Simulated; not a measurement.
**Nudged elastic band run: CH6BF**

The input (input.yaml):

```yaml
crystal:
  periodic: [false, false, false]
  atoms:
    - { symbol: B, position_ang: [-0.711471, -0.262047, -0.399903] }
    - { symbol: C, position_ang: [0.622972, -0.54958, 0.389133] }
    - { symbol: H, position_ang: [-1.767266, -0.312644, 0.190427] }
    - { symbol: H, position_ang: [-0.71936, -0.380102, -1.604903] }
    - { symbol: H, position_ang: [0.263736, 1.813095, 0.050623] }
    - { symbol: F, position_ang: [-0.554129, 1.785683, -0.385971] }
    - { symbol: H, position_ang: [1.550644, -0.244196, -0.123705] }
    - { symbol: H, position_ang: [0.639913, -0.196046, 1.433569] }
    - { symbol: H, position_ang: [0.674763, -1.654064, 0.450731] }
magnetization:
  spin_polarized: true
basis:
  gaussian: { orbitals: def2-SVP }
hamiltonian:
  xc: pbe0
  dispersion: d4
neb:
  order_check: false
  images: 5
  f_tol: 0.05
  max_iterations: 60
  final_atoms:
    - { symbol: B, position_ang: [-1.56443912, 0.26697855, -0.91406249] }
    - { symbol: C, position_ang: [1.24864667, -0.25090077, 0.73162761] }
    - { symbol: H, position_ang: [-2.17688033, -0.24396557, -0.00546872] }
    - { symbol: H, position_ang: [-1.12278205, -0.33558436, -1.86463303] }
    - { symbol: H, position_ang: [0.86285422, 0.74110434, 0.46114753] }
    - { symbol: F, position_ang: [-1.38580592, 1.57264525, -0.87716498] }
    - { symbol: H, position_ang: [2.25020518, -0.38022964, 0.30095582] }
    - { symbol: H, position_ang: [1.30273622, -0.33380872, 1.82500996] }
    - { symbol: H, position_ang: [0.58526714, -1.03614008, 0.3425893] }
  initial_path:
    images:
      - { positions_ang: [[-0.711471, -0.262047, -0.399903], [0.622972, -0.54958, 0.389133], [-1.767266, -0.312644, 0.190427], [-0.71936, -0.380102, -1.604903], [0.263736, 1.813095, 0.050623], [-0.554129, 1.785683, -0.385971], [1.550644, -0.244196, -0.123705], [0.639913, -0.196046, 1.433569], [0.674763, -1.654064, 0.450731]] }
      - { positions_ang: [[-0.7500444, -0.16818952, -0.42524724], [0.65999948, -0.49119095, 0.40738085], [-1.7724154, -0.27020159, 0.181712], [-0.73395638, -0.34596121, -1.60463539], [0.22553031, 1.48494457, 0.04750452], [-0.55969345, 1.75036643, -0.39650795], [1.5937154, -0.20470824, -0.09319661], [0.67879613, -0.16791036, 1.45528984], [0.65787031, -1.58705013, 0.427701]] }
      - { positions_ang: [[-0.7886178, -0.07433204, -0.45059148], [0.69702696, -0.4328019, 0.4256287], [-1.7775648, -0.22775919, 0.17299699], [-0.74855276, -0.31182042, -1.60436779], [0.18732462, 1.15679413, 0.04438603], [-0.5652579, 1.71504986, -0.4070449], [1.6367868, -0.16522048, -0.06268823], [0.71767925, -0.13977471, 1.47701068], [0.64097762, -1.52003625, 0.40467099]] }
      - { positions_ang: [[-0.8271912, 0.01952544, -0.47593572], [0.73405444, -0.37441286, 0.44387655], [-1.7827142, -0.18531678, 0.16428199], [-0.76314913, -0.27767963, -1.60410018], [0.14911894, 0.8286437, 0.04126755], [-0.57082235, 1.67973329, -0.41758185], [1.67985819, -0.12573272, -0.03217984], [0.75656238, -0.11163907, 1.49873152], [0.62408493, -1.45302238, 0.38164099]] }
      - { positions_ang: [[-1.07294051, 0.10200981, -0.62197797], [0.90558518, -0.33324216, 0.53979357], [-1.91410291, -0.20486638, 0.10769842], [-0.88302677, -0.29698121, -1.69094446], [0.3870307, 0.79946391, 0.18122755], [-0.84248354, 1.64403728, -0.57077623], [1.86997386, -0.21056503, 0.07886538], [0.93862033, -0.18569562, 1.607491], [0.61114567, -1.31406161, 0.36862376]] }
      - { positions_ang: [[-1.31868982, 0.18449418, -0.76802023], [1.07711592, -0.29207147, 0.63571059], [-2.04549162, -0.22441598, 0.05111485], [-1.00290441, -0.31628278, -1.77778874], [0.62494246, 0.77028413, 0.32118754], [-1.11414473, 1.60834126, -0.72397061], [2.06008952, -0.29539733, 0.1899106], [1.12067827, -0.25975217, 1.71625048], [0.5982064, -1.17510085, 0.35560653]] }
      - { positions_ang: [[-1.56443912, 0.26697855, -0.91406249], [1.24864667, -0.25090077, 0.73162761], [-2.17688033, -0.24396557, -0.00546872], [-1.12278205, -0.33558436, -1.86463303], [0.86285422, 0.74110434, 0.46114753], [-1.38580592, 1.57264525, -0.87716498], [2.25020518, -0.38022964, 0.30095582], [1.30273622, -0.33380872, 1.82500996], [0.58526714, -1.03614008, 0.3425893]] }
```

Command:

```bash
$ dft run input.yaml --threads 2 --pin off --max-ram 3072MiB --backend cpu --events-out ev --progress --plain --runs-dir out
```

Output, in part (warnings, iteration lines, the closing report on the highest movable image, with atoms numbered from 0):

```
NEB end point (image 0): max|allowed force component| = 1.702e-2 eV/Å (the criterion of neb.relax_end_points is 1.000e-2)
NEB end point (image 6): max|allowed force component| = 2.042e-3 eV/Å (the criterion of neb.relax_end_points is 1.000e-2)
NEB iter   1: max|band force component| = 4.898e0 eV/Å  barrier→ = 0.7266 eV  barrier← = 2.1623 eV  Δτ_max = 0.1949 Å  (170 SCF iters)
NEB iter   2: max|band force component| = 3.309e0 eV/Å  barrier→ = 0.6602 eV  barrier← = 2.0958 eV  Δτ_max = 0.2000 Å  (148 SCF iters)
NEB iter   3: max|band force component| = 3.559e0 eV/Å  barrier→ = 0.9640 eV  barrier← = 2.3997 eV  Δτ_max = 0.0994 Å  (157 SCF iters)
NEB iter   4: max|band force component| = 1.941e0 eV/Å  barrier→ = 0.8170 eV  barrier← = 2.2527 eV  Δτ_max = 0.1002 Å  (141 SCF iters)
NEB iter   5: max|band force component| = 8.887e-1 eV/Å  barrier→ = 0.5261 eV  barrier← = 1.9618 eV  Δτ_max = 0.0910 Å  (141 SCF iters)
NEB iter   6: max|band force component| = 8.877e-1 eV/Å  barrier→ = 0.4456 eV  barrier← = 1.8813 eV  Δτ_max = 0.0942 Å  (144 SCF iters)
NEB iter   7: max|band force component| = 7.988e-1 eV/Å  barrier→ = 0.4338 eV  barrier← = 1.8695 eV  CI = image 2  Δτ_max = 0.1334 Å  (141 SCF iters)
NEB iter   8: max|band force component| = 6.234e-1 eV/Å  barrier→ = 0.5123 eV  barrier← = 1.9480 eV  CI = image 2  Δτ_max = 0.0457 Å  (145 SCF iters)
NEB iter   9: max|band force component| = 3.026e-1 eV/Å  barrier→ = 0.4948 eV  barrier← = 1.9305 eV  CI = image 2  Δτ_max = 0.0123 Å  (136 SCF iters)
NEB iter  10: max|band force component| = 1.051e-1 eV/Å  barrier→ = 0.4902 eV  barrier← = 1.9259 eV  CI = image 2  Δτ_max = 0.0097 Å  (119 SCF iters)
NEB iter  11: max|band force component| = 2.869e-2 eV/Å  barrier→ = 0.4900 eV  barrier← = 1.9257 eV  CI = image 2  Δτ_max = 0.0000 Å  (244 SCF iters)
Total energy: -4518.45674887 eV, -166.0502228012 hartree
Atom 0 at    -0.765446     0.011792    -0.443869 Å, force     0.002532     0.015563    -0.003215 eV/Å
Atom 1 at     0.675223    -0.325017     0.410867 Å, force     0.002575    -0.016396    -0.006889 eV/Å
Atom 2 at    -1.731193    -0.261566     0.224403 Å, force    -0.001191    -0.004101    -0.003538 eV/Å
Atom 3 at    -0.676598    -0.341856    -1.593378 Å, force    -0.004362    -0.004814     0.001607 eV/Å
Atom 4 at     0.212284     0.969692     0.071288 Å, force    -0.019827    -0.000704    -0.003810 eV/Å
Atom 5 at    -0.573520     1.636596    -0.408661 Å, force     0.003204     0.005294     0.000042 eV/Å
Atom 6 at     1.655880    -0.160959    -0.062573 Å, force     0.006043    -0.000389     0.009280 eV/Å
Atom 7 at     0.727806    -0.123370     1.491335 Å, force     0.012318     0.000629     0.003972 eV/Å
Atom 8 at     0.475366    -1.405215     0.310589 Å, force    -0.001294     0.004918     0.002551 eV/Å
Dipole moment:     0.393990    -0.172849     0.233032 e Å
```

It converged. A vibrational analysis at the climbing image gives one clearly imaginary mode, 1090i cm⁻¹: a first-order saddle point. The orbitals stay closed-shell, which can raise the energy where a bond breaks towards radicals; this wasn't checked here.

Final band (atoms are numbered from 1 in the order of the input):

| image | path coordinate (Å) | energy (eV) | B1–C2 (Å) | H5–F6 (Å) | B1–F6 (Å) |
| --- | --- | --- | --- | --- | --- |
| 0 | 0.00 | 0.00 | 1.58 | 0.93 | 2.05 |
| 1 | 0.52 | 0.11 | 1.60 | 0.94 | 1.91 |
| 2 | 1.04 | 0.49 | 1.71 | 1.14 | 1.64 |
| 3 | 1.63 | -0.63 | 2.07 | 1.65 | 1.40 |
| 4 | 2.22 | -1.26 | 2.53 | 2.07 | 1.33 |
| 5 | 2.81 | -1.41 | 2.93 | 2.45 | 1.32 |
| 6 | 3.40 | -1.44 | 3.30 | 2.75 | 1.32 |

Time of the run: 79 s on 2 threads of Arm Neoverse V2, on a shared host, peak memory 0.17 GiB.
